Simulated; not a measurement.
Geometry (Å), basis def2-QZVPP:
```xyz
6

C     -0.71994    -0.04380    -0.00540
C      0.71994     0.04380     0.00540
H     -1.33154     0.49434     0.71320
H     -1.25097    -0.65147    -0.73258
H      1.33086    -0.64327     0.58397
H      1.25165     0.80040    -0.56458
```

Output of a run of the program:

```
WARN dft: RAYON_NUM_THREADS=1 ignored (pool sized by the plan → 1); use --threads N
Functional definition: PBE0
integrals: 0.07 GiB planned
598 factors; their error is unknown
mean field: 1.14 GiB planned
mean field evaluation 1: about -2129.5740 eV, gradient 3.0e1 eV
mean field evaluation 2: about -2129.1119 eV, gradient 3.0e1 eV
mean field evaluation 4: about -2133.9231 eV, gradient 3.8e-1 eV
mean field evaluation 8: about -2133.9250 eV, gradient 5.4e-3 eV
mean field -2133.92497275 eV, -78.4202963224 hartree, gradient 7.9e-6 eV, S^2 2.005806; 0 other end points of the search recorded, 0 dependent functions left out
reference -2133.92500506 eV, -78.4202975095 hartree; 9, 7 occupied and 225, 227 virtual orbitals, 598 factors
Total energy: -2133.92500506 eV, -78.4202975095 hartree
```

Write an input that produces this run.

This is not unique; one that fits is 
```yaml
crystal:
  periodic: [false, false, false]
  atoms:
    - {symbol: C, position_ang: [-0.71993907, -0.04380357, -0.00540404]}
    - {symbol: C, position_ang: [0.71993907, 0.04380357, 0.00540404]}
    - {symbol: H, position_ang: [-1.33153966, 0.49433659, 0.71319632]}
    - {symbol: H, position_ang: [-1.25097276, -0.65146555, -0.73258128]}
    - {symbol: H, position_ang: [1.33086456, -0.64327154, 0.58396641]}
    - {symbol: H, position_ang: [1.25164786, 0.80040050, -0.56458145]}
basis:
  gaussian:
    orbitals: def2-QZVPP.json
hamiltonian:
  xc: {name: PBE0}
magnetization: {spin_polarized: true, initial_magnetization: 2}
``` A basis named .json is the Basis Set Exchange file of that set.

Keys are those of the program.
